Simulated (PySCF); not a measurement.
Donors bound to In(CH3)3. Gas-phase values, no solvent. One relaxed conformer stands for each flexible species; it need not be the lowest. Strings in code marks are SMILES. In the def2 sets, heavy atoms carry core potentials. All members: neutral, multiplicity 1. Level: ωB97X-D3(BJ)/def2-TZVP // B3LYP-D3(BJ)/def2-SVP (PySCF). Delta-SCF ions had no search for a lower state.  The removal energy is E(N − 1 electrons) − E(N electrons) at the parent's geometry; ε(HOMO) is measured against the vacuum level.

```tsv
species	−ε(HOMO) (eV)	vertical ionisation energy (Delta-SCF) (eV)
`CSC`	8.72	8.75
[In(CH3)3(NCH)]	8.76	8.50
[In(CH3)3(CO)]	9.19	8.94
`S`	10.00	10.48
`N`	10.38	withheld
`O`	11.61	12.70
`C#N`	12.96	13.65
```

Fit vertical ionisation energy (Delta-SCF) = a + b·x to the 6 complete rows by least squares, with x = −ε(HOMO) in eV. Give a, b and the rms residual, and predict the withheld value.

Means of the 6 rows: x̄ = 10.207, ȳ = 10.503 eV. Σ(x − x̄)² = 14.93 and Σ(x − x̄)(y − ȳ) = 18.845, so b = 1.262 and a = ȳ − b·x̄ = -2.378 eV. The rms residual is 0.280 eV. At x = 10.38 the line gives 10.72 eV. The run for `N` gave 11.07 eV, so the line is off by 0.35 eV, within twice the rms residual.

Codes: PySCF.
